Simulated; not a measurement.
Two isomers of C2H4FNO: A = `O/C=N/CF`, B = `NC1(F)CO1`.

Isolated molecules relaxed with PBE0-D4/def2-TZVP; ΔE leaves out vibrations. CCSD(T)/CBS is the MP2 limit (def2-TZVPP, def2-QZVPP) plus CCSD(T) − MP2 in def2-TZVPP, frozen cores. This one scheme is used for every species. Functionals use def2-TZVPP. B3LYP here is the variant with VWN-RPA as its local correlation; programs differ in this. Each species was taken in one conformer, which may not be the lowest.

A:

```xyz
9

O     2.233    0.341    0.043
C     0.940    0.177    0.336
N     0.079   -0.046   -0.551
C    -1.281   -0.216   -0.214
F    -1.550   -0.112    1.145
H     2.322    0.253   -0.916
H     0.753    0.262    1.405
H    -1.881    0.549   -0.717
H    -1.616   -1.208   -0.531
```

B:

Z-matrix (Å, degrees):
```
C
F 1 1.373
C 1 1.450 2 116.6
N 1 1.398 2 114.0 3 154.5
O 1 1.370 2 112.9 3 -68.5
H 3 1.085 1 119.5 2 155.5
H 3 1.085 1 118.7 2 -1.3
H 4 1.013 1 110.6 2 66.9
H 4 1.011 1 111.1 2 -54.3
```

Question: Which is lower in electronic energy at CCSD(T)/CBS, and by how much? (Estimate.)

Answer: The calculation gave: A, by 67.9 kJ/mol.

Question: Give E(B) − E(A) in kJ/mol with CCSD/def2-TZVPP, CCSD(T)/def2-TZVPP, HF/def2-TZVPP, B3LYP-D4, PBE0-D4, PBE-D4, r2SCAN-D4. (An estimate is asked.)

Answer: the program gave: CCSD/def2-TZVPP 67.4, CCSD(T)/def2-TZVPP 68.0, HF/def2-TZVPP 82.7, B3LYP-D4 78.4, PBE0-D4 59.0, PBE-D4 64.9, r2SCAN-D4 64.1. None reverses the order clearly.

Largest T1 diagnostic: 0.013.

From PBE to PBE0 (25 % exact exchange), in def2-TZVPP and without D4, E(B) − E(A) moves by −6.0 kJ/mol. In def2-TZVPP, CCSD(T) changes the Hartree–Fock value by −14.7 kJ/mol (the triples alone add +0.6 kJ/mol) and MP2 changes it by −19.0 kJ/mol.

Wall-clock times of runs on species here (9 atoms): PBE-D4/def2-TZVPP single point (2 runs), 2.3 to 2.9 s each on 2 threads; r2SCAN-D4/def2-TZVPP single point (2 runs), 3.9 to 5.5 s each on 2 threads; PBE0-D4/def2-TZVP relaxation (2 runs), 29 to 37 s each on 2 threads, plus one NVIDIA H100 GPU for one of the runs; PBE0-D4/def2-TZVP vibrational analysis, 2.2 min on 2 threads. They ran on AMD EPYC 7R13 or Arm Neoverse V1. The hosts and some GPUs were shared with other jobs. The program was a development build.
